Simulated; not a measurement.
C2H4, SMILES `C=C` (lower singlet) (charge 0, multiplicity 1). This singlet lies 2.94 eV below the relaxed triplet at the level frozen-core CCSD(T)/cc-pVTZ.

Z-matrix (Å, degrees):
```
C
C 1 1.3246
H 1 1.0834 2 121.75
H 2 1.0834 1 121.75 3 -180.00
H 1 1.0834 3 116.51 2 -180.00
H 2 1.0834 4 116.51 1 180.00
```
Charge 0, spin multiplicity 1.

Task: Give the natural occupations of the active orbitals, the CASSCF energy and the corrected energy for the program with frozen-core fic-MRCISD+Q@CASSCF(2e,2o)/cc-pVTZ // B3LYP-D3(BJ)/def2-TZVP.

Result: 
| Quantity | Result |
|---|---|
| natural occupations | 1.92, 0.08 |
| CASSCF energy | -78.0911 Ha |
| corrected energy | -78.4330 Ha |
| weight of the reference | 0.910 |
